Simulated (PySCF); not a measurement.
A molecule has these computed properties:

- orbital gap (PBE/def2-TZVPD, PySCF; gas phase, geometry B3LYP-D3(BJ)/def2-TZVPD): 3.97 eV
- mean static polarisability (PBE0/def2-TZVPD, PySCF; gas phase, geometry PBE0-D3(BJ)/def2-TZVPD): 28.3 bohr³
- highest occupied level (PBE/def2-TZVPD, PySCF; gas phase, geometry B3LYP-D3(BJ)/def2-TZVPD): -7.37 eV
- dipole moment (PBE0/def2-TZVPD, PySCF; gas phase, geometry PBE0-D3(BJ)/def2-TZVPD): 1.96 D
- dipole moment (PBE/def2-TZVPD, PySCF; gas phase, geometry B3LYP-D3(BJ)/def2-TZVPD): 2.01 D
- mean static polarisability (PBE/def2-TZVPD, PySCF; gas phase, geometry B3LYP-D3(BJ)/def2-TZVPD): 29.1 bohr³
- orbital gap (PBE0/def2-TZVPD, PySCF; gas phase, geometry PBE0-D3(BJ)/def2-TZVPD): 6.53 eV
- highest occupied level (PBE0/def2-TZVPD, PySCF; gas phase, geometry PBE0-D3(BJ)/def2-TZVPD): -8.89 eV

**Question.** Which substance is it?
A. CH3AlF+ (SMILES [CH3][Al+][F])
B. CS (SMILES [C-]#[S+])
C. PbS (SMILES [S]=[Pb])
D. C2H2F2 (SMILES C=C(F)F)

**Answer.** B, CS (SMILES [C-]#[S+]). The others differ: CH3AlF+ (SMILES [CH3][Al+][F]) has highest occupied level -14.90 eV (PBE/def2-TZVPD, PySCF; gas phase, geometry ωB97X-D3(BJ)/def2-TZVP) and orbital gap 5.94 eV (PBE/def2-TZVPD, PySCF; gas phase, geometry ωB97X-D3(BJ)/def2-TZVP); C2H2F2 (SMILES C=C(F)F) has dipole moment 1.02 D (PBE/def2-TZVPD, PySCF; gas phase, geometry PBE0-D3(BJ)/def2-SVP) and dipole moment 1.17 D (PBE0/def2-TZVPD, PySCF; gas phase, geometry PBE0-D3(BJ)/def2-SVP); PbS (SMILES [S]=[Pb]) has mean static polarisability 69.7 bohr³ (PBE/def2-TZVPD, PySCF; gas phase, geometry B3LYP-D3(BJ)/def2-TZVP) and dipole moment 3.91 D (PBE/def2-TZVPD, PySCF; gas phase, geometry B3LYP-D3(BJ)/def2-TZVP).
